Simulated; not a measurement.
Program: an electronic-structure code.

input.yaml

```yaml
crystal:
  periodic: [false, false, false]
  atoms:
    - { symbol: C, position_ang: [-1.192202, -0.659801, 0.442681] }
    - { symbol: "N", position_ang: [-0.296223, 0.043966, -0.415692] }
    - { symbol: C, position_ang: [1.0182, -0.464009, -0.733896] }
    - { symbol: O, position_ang: [1.582452, 0.823288, -0.499874] }
    - { symbol: C, position_ang: [0.363336, 1.234891, 0.019636] }
    - { symbol: F, position_ang: [0.402511, 1.355558, 1.384019] }
    - { symbol: H, position_ang: [-0.735966, -0.960127, 1.421425] }
    - { symbol: H, position_ang: [-1.566101, -1.573988, -0.066518] }
    - { symbol: H, position_ang: [-2.079591, -0.027858, 0.660061] }
    - { symbol: H, position_ang: [1.169441, -0.80379, -1.786731] }
    - { symbol: H, position_ang: [1.403497, -1.247894, -0.025507] }
    - { symbol: H, position_ang: [0.007645, 2.224364, -0.365504] }
basis:
  gaussian: { orbitals: def2-SVP }
hamiltonian:
  xc: lda
neb:
  order_check: false
  images: 7
  f_tol: 0.03
  max_iterations: 8
  final_atoms:
    - { symbol: C, position_ang: [-0.85079665, -0.79400623, 0.66536461] }
    - { symbol: "N", position_ang: [-0.19173116, -0.15187894, -0.46311183] }
    - { symbol: C, position_ang: [-0.10677884, -0.53088698, -1.70819869] }
    - { symbol: O, position_ang: [1.5627365, 0.78150042, 0.76073012] }
    - { symbol: C, position_ang: [0.5278483, 1.06286047, -0.08070378] }
    - { symbol: F, position_ang: [-0.3224634, 1.85237572, 0.60326657] }
    - { symbol: H, position_ang: [-0.10422009, -0.97892624, 1.46789535] }
    - { symbol: H, position_ang: [-1.29461603, -1.74792851, 0.32253238] }
    - { symbol: H, position_ang: [-1.63671974, -0.12624351, 1.07642863] }
    - { symbol: H, position_ang: [2.3430935, 0.54879583, 0.22199164] }
    - { symbol: H, position_ang: [-0.67580837, -1.50194171, -1.7804827] }
    - { symbol: H, position_ang: [0.826455, 1.5308797, -1.05161228] }
  initial_path: idpp
  relax_end_points: true
```

Run as:

```bash
$ dft run input.yaml --threads 2 --pin off --max-ram 3072MiB --backend cpu --events-out ev --progress --plain --runs-dir out
```

What does the program answer?

The program refused the input.

```
Error: invalid value for `basis.gaussian`: such a run doesn't read neb.relax_end_points; remove what it names
```

Cost: the LDA/def2-SVP path search behind this (12 atoms in its input) lasted 0.02 s of wall time on 2 threads of AMD EPYC 9R45 (Zen 5). The host was shared with other jobs. The program was a development build.
